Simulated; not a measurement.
Geometry (Å), basis def2-TZVPD:
```xyz
10

O      0.00641     0.00083     1.39433
C      0.00085     0.00011     0.18558
C     -0.00524     1.28535    -0.61238
C     -0.00039    -1.28608    -0.61088
H      0.00271     2.14131     0.05812
H     -0.00216    -2.14124     0.06069
H     -0.88988     1.32627    -1.25304
H      0.86530     1.32408    -1.27214
H      0.87833    -1.32776    -1.25960
H     -0.87695    -1.32559    -1.26256
```

Output of a run of the program:

```
WARN dft: RAYON_NUM_THREADS=4 ignored (pool sized by the plan → 4); use --threads N
Functional definition: CAM-B3LYP
integrals: 0.11 GiB planned
1012 factors; their error is unknown
integrals: 0.15 GiB planned
472 factors; integrals over basis functions are off by at most 2.1e-5 eV
mean field: 1.64 GiB planned
mean field evaluation 1: about -5246.7216 eV, gradient 3.4e1 eV
mean field evaluation 2: about -5248.4246 eV, gradient 2.7e1 eV
mean field evaluation 4: about -5251.6986 eV, gradient 1.2e0 eV
mean field evaluation 8: about -5251.7104 eV, gradient 1.2e-1 eV
mean field evaluation 16: about -5251.6936 eV, gradient 8.6e-5 eV
mean field -5251.69360545 eV, -192.9961802745 hartree, gradient 8.6e-5 eV, S^2 2.007175; 0 other end points of the search recorded, 0 dependent functions left out
reference -5251.69373932 eV, -192.9961851940 hartree; 17, 15 occupied and 188, 190 virtual orbitals, 1012 factors
Total energy: -5251.69373932 eV, -192.9961851940 hartree
```

Task: Write an input that produces this run.

Result: Several could match; the one computed here: 
Input:
```yaml
crystal:
  periodic: [false, false, false]
  atoms:
    - {symbol: O, position_ang: [0.00640950, 0.00082813, 1.39432741]}
    - {symbol: C, position_ang: [0.00085310, 0.00011022, 0.18558322]}
    - {symbol: C, position_ang: [-0.00523531, 1.28535289, -0.61238490]}
    - {symbol: C, position_ang: [-0.00038784, -1.28607943, -0.61087992]}
    - {symbol: H, position_ang: [0.00270891, 2.14131370, 0.05812234]}
    - {symbol: H, position_ang: [-0.00216275, -2.14124313, 0.06068828]}
    - {symbol: H, position_ang: [-0.88988472, 1.32626971, -1.25304413]}
    - {symbol: H, position_ang: [0.86529604, 1.32407970, -1.27214134]}
    - {symbol: H, position_ang: [0.87833452, -1.32776204, -1.25959603]}
    - {symbol: H, position_ang: [-0.87694764, -1.32558514, -1.26255881]}
basis:
  gaussian:
    orbitals: def2-TZVPD
hamiltonian:
  xc: {name: CAM-B3LYP}
magnetization: {spin_polarized: true, initial_magnetization: 2}
```
